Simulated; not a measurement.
**How the static dielectric constant of 2H MoSe₂ moves with the method**

No measured value is used here.

| level (code) | value | cell (Å³/atom) |
|---|---|---|
| LDA | 14.6 | 19.40 |
| PBE | 11.3 | 24.09 |
| PBEsol | 14.2 | 20.18 |
| PBE-D3(BJ) | 14.8 | 19.73 |
| PBE-D4 | 14.6 | 19.89 |

For crystals that are not cubic the mean over three axes is given. The crystal itself was run without spin with LDA, PBE, PBEsol, PBE-D3(BJ), PBE-D4; a magnetic state was not tried in these runs. LDA: LDA has no dispersion term either, though it tends to give short spacings of layers, chains or molecules. PBE: the cell comes from a level without a dispersion term, which matters for the spacing of layers, chains or molecules. PBE-D3(BJ), PBE-D4: the dispersion coefficients are held fixed in the derivatives. Values are at the level's own relaxed cell; PBEsol at the measured cell. Cutoffs differ between the levels. The program's density-functional and Hartree–Fock values are scalar-relativistic unless marked +SOC, with PAW data made under PBE.

The program is a first-principles code.
